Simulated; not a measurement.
Spin states of methylamine, started from a rough parent molecule geometry. Each multiplicity (1, 3) was relaxed separately from this start (or a copy with other small noise):

```xyz
7

C     -0.5500     0.1033    -0.0395
N      0.8139    -0.0877    -0.3022
H     -1.1237    -0.6178    -0.6339
H     -0.8215     1.1063    -0.3200
H     -0.8321    -0.0543     1.0418
H      1.1320    -1.0354     0.0089
H      1.3813     0.5857     0.2450
```

Charge 0. Energies are electronic, without zero-point terms. Runs at multiplicity 5 are not shown (unconverged, doubtful or too high), so this orders the listed states alone. The multiplicity alone is fixed; the spatial state is the one that the search reached.

Results with r2SCANh/def2-TZVP (unrestricted):

| state | ΔE (kcal/mol) | <S²> | point group | bonding | Hessian |
|---|---|---|---|---|---|
| singlet | 0.0 | 0.00 | Cs | same bonds | minimum |
| triplet | 99.1 | 2.01 | Cs | complex of CH4N + H (closest contact N···H 2.2 Å) | minimum of the loosely bound pieces |

- singlet: Bonds (Å): C1–N2 1.457, C1–H3 1.090, C1–H4 1.090, C1–H5 1.098, N2–H6 1.011, N2–H7 1.011; angles (°): N2–C1–H3 109.2, N2–C1–H4 109.2, N2–C1–H5 115.3, H3–C1–H4 107.1, H3–C1–H5 107.9, H4–C1–H5 107.9, C1–N2–H6 110.3, C1–N2–H7 110.3 (the first ones only).
- triplet: Distances (Å): C1–N2 1.430, C1–H3 1.089, C1–H4 1.098, C1–H5 1.098, N2–H7 1.023; angles (°): N2–C1–H3 110.5, N2–C1–H4 111.2, N2–C1–H5 111.2, H3–C1–H4 108.9, H3–C1–H5 108.9, H4–C1–H5 106.0, C1–N2–H7 108.5; closest contact between the pieces: N2···H6 2.16.

triplet: Which piece holds the spin is not read from the run.
triplet: Distances between the pieces and their soft modes are only loosely converged.
